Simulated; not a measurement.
Relaxation path of [CH3O]+ (intended: SMILES C=[OH+]) (positions of C1 and O2 exchanged). Calculation: frozen-core CCSD(T)/def2-TZVP, restricted as run.

Starting geometry, after the exchange:
```xyz
5

C      0.7284    -0.4800     0.0056
O     -0.3955     0.0009     0.0056
H     -1.2409    -0.7021     0.0400
H     -0.6228     1.0750    -0.0240
H      1.5308     0.1062    -0.0272
```
Charge +1, spin multiplicity 1.

Energy above the end point at the optimiser's evaluations (trial steps that it rejected included):

```
evaluation | kcal/mol
        1 | ############################## 30.54
        2 | ########## 9.76
        3 | ## 2.16
        4 | # 1.08
        5 |  0.21
        6 |  0.09
        7 |  0.01
        8 |  0.00
        9 |  0.00
       10 |  0.00
```

Distances along the way (Å):

| evaluation | C1–H3 | C1–H4 | O2–H5 | C1–H5 |
|---|---|---|---|---|
| 1 | 1.98 | 2.06 | 1.93 | 0.99 |
| 2 | 1.99 | 2.09 | 1.99 | 1.07 |
| 4 | 2.10 | 2.16 | 2.01 | 1.10 |
| 6 | 2.04 | 2.15 | 1.95 | 1.12 |
| 8 | 2.04 | 2.15 | 1.95 | 1.11 |
| 10 | 2.04 | 2.15 | 1.96 | 1.11 |

Outcome: it keeps the bonding that the shown geometry already has (SMILES [CH][OH2+]), which is not the intended one; minimum (Cs). The log notes that the restricted HF determinant, a minimum among restricted ones, is lowered by spin polarisation, as is common in HF with low-lying triplets, stretched bonds or diradicals. The multiplicity was held at 1; other spin states were not compared, and one may lie lower. Another start of this set ends 79.3 kcal/mol lower at this level (the intended structure, SMILES C=[OH+]; Cs).
